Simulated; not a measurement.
in.yaml

```yaml
crystal:
  periodic: [false, false, false]
  atoms:
    - {symbol: B, position_ang: [0.000000, -0.860948, 0.000000]}
    - {symbol: F, position_ang: [0.000000, 0.244960, -0.967951]}
    - {symbol: F, position_ang: [0.000000, 0.244960, 0.967951]}
basis:
  gaussian: {orbitals: cc-pVDZ}
magnetization: {spin_polarized: false, initial_magnetization: 3}
correlation: {method: bccd, electrons: outside_noble_gas, diis_vectors: 4}
accuracy: high
scf: {lower_state_search: off}
```

```sh
$ dft run in.yaml --threads 1 --pin off --events-out ev --progress --plain --max-ram 2393MiB
```

Output:

```
these checks for a lower state are left out or cut short: stability, starts, cluster_reference, orbital_swaps, neighbouring_geometries, increment
847 factors; integrals over basis functions are off by at most 2.6e-9 eV
mean field evaluation 1: about -6075.0036 eV, gradient 1.4e1 eV
mean field evaluation 2: about -6075.1242 eV, gradient 1.4e1 eV
mean field evaluation 4: about -6076.6658 eV, gradient 1.1e0 eV
mean field evaluation 8: about -6076.6947 eV, gradient 1.6e-1 eV
mean field evaluation 16: about -6076.6950 eV, gradient 1.9e-3 eV
mean field evaluation 32: about -6076.6950 eV, gradient 1.9e-8 eV
mean field -6076.69495028 eV, -223.3144204910 hartree, gradient 1.9e-8 eV, S^2 3.750000; 0 other end points of the search recorded, 0 dependent functions left out
3 core orbitals not correlated: weight in the atoms' cores, before any rotation towards them, 1.000 or more for the frozen orbitals, at most 0.000 for the correlated occupied ones
reference -6076.69495028 eV, -223.3144204910 hartree; 10, 7 occupied and 29, 32 virtual orbitals, 847 factors
second order -11.64017812 eV of doubles, -0.26683218 eV of singles
cycle   1  -11.55096542 eV  change    -1.1e0 eV  update   6.0e-2
cycle   2  -11.97554321 eV  change   -4.2e-1 eV  update   2.9e-2
cycle   3  -12.00266345 eV  change   -2.7e-2 eV  update   1.2e-2
cycle   4  -11.98992589 eV  change    1.3e-2 eV  update   5.3e-3
...
cycle  21  -11.99448508 eV  change    5.8e-9 eV  update   8.7e-8
cycle  22  -11.99448508 eV  change   2.6e-10 eV  update   4.3e-8
cycle  23  -11.99448508 eV  change    2.6e-9 eV  update   2.7e-8
cycle  24  -11.99448486 eV  change    2.2e-7 eV  update   7.4e-8
cycle  25  -11.99448485 eV  change    8.2e-9 eV  update   3.3e-8
cycle  26  -11.99448484 eV  change    8.3e-9 eV  update   1.4e-8
cycle  27  -11.99448484 eV  change    2.0e-9 eV  update   6.4e-9
cycle  28  -11.99448483 eV  change    2.0e-9 eV  update   2.8e-9
cycle  29  -11.99448483 eV  change    1.1e-9 eV  update   1.3e-9
cycle  30  -11.99448483 eV  change   3.4e-10 eV  update  7.4e-10
WARN: these amplitudes may be one of several solutions (largest doubles amplitude 0.07, level shift 8.55 eV)
Total energy: -6088.68943511 eV, -223.7552096785 hartree
Checks for a lower state left out: stability, starts, cluster_reference, orbital_swaps, neighbouring_geometries, increment
```

Ran on 1 thread of Arm Neoverse V1, shared host: 3 s wall, 0.18 GiB peak host memory.
